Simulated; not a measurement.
The same path of H2O + H4OSi (9 atoms, charge 0, multiplicity 1) was run twice with different band settings. Lost on the way: Si1–H2, O7–H9. Made: Si1–O7, H2–H9.

Level of theory: RKS PBE0-D4/6-31G* in the program.

Relaxed end points:

```xyz
9
Properties=species:S:1:pos:R:3
Si -0.126 0.170 0.034
H 0.050 0.598 1.444
H 1.149 0.235 -0.719
H -1.078 1.131 -0.610
O -0.875 -1.337 -0.050
H -1.649 -1.351 -0.624
O 1.414 -1.955 1.145
H 0.639 -2.329 0.695
H 1.157 -1.951 2.076
```

```xyz
9
Properties=species:S:1:pos:R:3
Si 0.254 -0.295 -0.649
H -0.572 -1.385 3.139
H 0.723 -0.620 -2.019
H 0.070 1.163 -0.437
O -1.168 -1.133 -0.512
H -1.660 -0.984 0.305
O 1.378 -0.714 0.500
H 1.718 -1.615 0.437
H -0.062 -1.206 2.626
```

Common settings: movable images 5; spring 5.0 eV/Å²; start path through a guess of the saddle point; force threshold 0.03 eV/Å; iteration limit 60; end points relaxed.

| run | climbing image | optimiser |
| --- | --- | --- |
| 1 | yes | quadratic models (default) |
| 2 | from the first iteration | lbfgs |

Q: What does each run give, and how far can it be trusted?

A: Run 1: converged after 29 iterations, highest image 1.553 eV above the first end. Neighbouring images differ by up to 1.7 eV, so the band resolves the path poorly. A vibrational analysis at the climbing image gives one clearly imaginary mode, 1246i cm⁻¹: a first-order saddle point.
Run 2: not converged after 60 iterations, highest image 1.773 eV above the first end. The band didn't meet its force threshold, so its energies are provisional: the largest band force was still 0.31 eV/Å, and over the last iterations the top stayed at 1.78 eV.
The orbitals stay closed-shell, which can raise the energy where a bond breaks towards radicals; this wasn't checked here.

Timing: 5 timed runs behind this (1 unconverged or failed) lasted 22 s to 9.3 min of wall time each (median 74 s), on one thread of Arm Neoverse V2. For example: PBE0-D4/6-31G* relaxation (2 runs, 9 atoms), 22 to 38 s each; PBE0-D4/6-31G* vibrational analysis, 74 s; PBE0-D4/6-31G* path search (9 atoms), 4.7 min. The times give a sense of scale, and aren't a controlled comparison. The hosts were shared, so the times are rough. The program was a development build.
